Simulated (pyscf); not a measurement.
Elementary routes open to F–CH(F)–O–Si(F)(F)–F + H• in the gas phase (doublet surface):
A. F–CH•–O–Si(F)(F)–F + HF (C–F broken; F–H formed)
B. HO–Si(F)(F)–F + F–CH•–F (C–O broken; H–O formed)

PySCF, gas phase, ωB97X-D3(BJ)/def2-SVP geometries.

Problem. Rank the routes by free-energy barrier at 900 K, lowest first, for ωB97M-D3(BJ)/def2-TZVP energies (ideal gas, 1 atm, RRHO with modes under 100 cm⁻¹ raised to 100, one conformer, R ln 2 for chiral ones without a mode under 150 cm⁻¹).

Solution. A (55.8 kcal/mol), B (59.0 kcal/mol)

Route A is the fastest of these, ahead of the next by 3.2 kcal/mol. The most stable products are those of B (ΔG = -27.7 kcal/mol), whose barrier is 3.2 kcal/mol higher: the kinetic and the thermodynamic product differ. At 298 K A is still the fastest. Only these routes are compared; each barrier is that of the saddle found, and lower ones may exist.
